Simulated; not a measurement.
The same path of AlClH3N (6 atoms, charge 0, multiplicity 1) was run twice with different band settings. Lost on the way: Al1–Cl2, Al1–H3. Made: Cl2–H3.

The calculation used RKS B3LYP-D4/def2-SVP.

Relaxed end points:

```xyz
6
Properties=species:S:1:pos:R:3
Al 0.311 0.057 -0.023
Cl 0.523 -0.502 2.005
H 1.555 0.511 -0.866
N -1.309 -0.007 -0.720
H -2.148 -0.293 -0.223
H -1.540 0.235 -1.679
```

```xyz
6
Properties=species:S:1:pos:R:3
Al 0.080 0.462 -1.519
Cl 1.041 -0.298 1.600
H 2.153 0.048 1.041
N -1.590 0.024 -0.986
H -1.874 -0.297 -0.061
H -2.418 0.061 -1.582
```

Common settings: movable images 5; climbing image yes; spring 5.0 eV/Å²; optimiser quadratic models (default); start path through a guess of the saddle point; iteration limit 60; end points relaxed.

| run | force threshold |
| --- | --- |
| 1 | 0.05 eV/Å |
| 2 | 0.2 eV/Å |

(1) What does each run give, and how far can it be trusted?

Results:

(1) Run 1: converged after 26 iterations, highest image 3.046 eV above the first end. Neighbouring images differ by up to 1.4 eV, so the band resolves the path poorly. A vibrational analysis at the climbing image gives one clearly imaginary mode, 905i cm⁻¹: a first-order saddle point.
Run 2: converged after 11 iterations, highest image 3.047 eV above the first end. The threshold of 0.2 eV/Å is loose, so the images may lie well off the minimum-energy path. Neighbouring images differ by up to 1.4 eV, so the band resolves the path poorly. Another band between the same ends (5 images) ends at a top of the same energy, where a vibrational analysis finds 1 clearly imaginary mode.
The orbitals stay closed-shell, which can raise the energy where a bond breaks towards radicals; this wasn't checked here.

Wall times: B3LYP-D4/def2-SVP relaxation (2 runs, 6 atoms), 12 to 25 s each; B3LYP-D4/def2-SVP vibrational analysis, 36 s; B3LYP-D4/def2-SVP path search (2 runs, 6 atoms), 93 s to 3.2 min each. They ran on one thread of Arm Neoverse V2. Launch command: `dft run input.yaml --threads 1 --pin off --max-ram 2048MiB --backend cpu --events-out ev --progress --plain --runs-dir out`. The times give a sense of scale, and aren't a controlled comparison. The hosts were shared, and the program was a development build.
